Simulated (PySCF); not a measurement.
Input for PySCF:
```python
from pyscf import gto, scf, dft

mol = gto.M(
    atom='''
C     0.003341    0.001255   -1.237556
C    -0.000401   -0.000151    0.148583
N    -0.003502   -0.001315    1.296926
H     0.008400    1.030122   -1.613517
H     0.893030   -0.516106   -1.612697
H    -0.888352   -0.509103   -1.617500
H    -0.006208   -0.002332    2.299072
''',
    basis='6-31g',
    charge=3,
    spin=0,
    verbose=4,
)

mf = dft.RKS(mol)
mf.xc = 'camb3lyp'
mf.kernel()
mf.analyze()
```

The system is protonated acetonitrile, CH3CNH, normally a +1 ion, here given a charge of +3 at a fixed geometry not relaxed for that charge. The run forces a closed-shell singlet. With two electrons left in a nearly degenerate π pair, a triplet may lie lower, so the energy needn't be that of the ground state.

Task: What does this run give for the number of basis functions, total energy, nuclear repulsion energy?

Result: 
| Quantity | Result |
|---|---|
| number of basis functions | 35 |
| total energy | -131.1268 Eh |
| nuclear repulsion energy | 66.1817 Eh |
